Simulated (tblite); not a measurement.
Species: C5HN.
SMILES with atom numbers: `[CH:1]#[C:2][C:3]#[C:4][C:5]#[N:6]` (hydrogens: H7 on C1)

Structure optimised with GFN2-xTB, isolated species.

Problem. What internal coordinates does the optimisation give?

Solution. 
| bond | length (Å) | order |
| --- | --- | --- |
| C1≡C2 | 1.207 | triple |
| C2–C3 | 1.350 | single |
| C3≡C4 | 1.217 | triple |
| C4–C5 | 1.355 | single |
| C5≡N6 | 1.151 | triple |
| C1–H7 | 1.049 | single |

Orders are formal, as drawn. A selection of angles:
| angle | degrees |
| --- | --- |
| C2–C1–H7 | 179.9 |
| C1–C2–C3 | 180.0 |
| C2–C3–C4 | 179.9 |
| C3–C4–C5 | 179.9 |
| C4–C5–N6 | 179.9 |

The C–C distances run from 1.207 Å (C1≡C2, drawn triple) to 1.355 Å (C4–C5, drawn single), a spread of 0.148 Å.

Point group: C∞v (tolerance 0.08 Å). Its GFN2-xTB frequencies are all real (lowest 103 cm⁻¹).

Hardware: an x86-64 server with one thread, no GPU (shared host). That covers the optimisation of the geometry.

All values are computed, not measured.
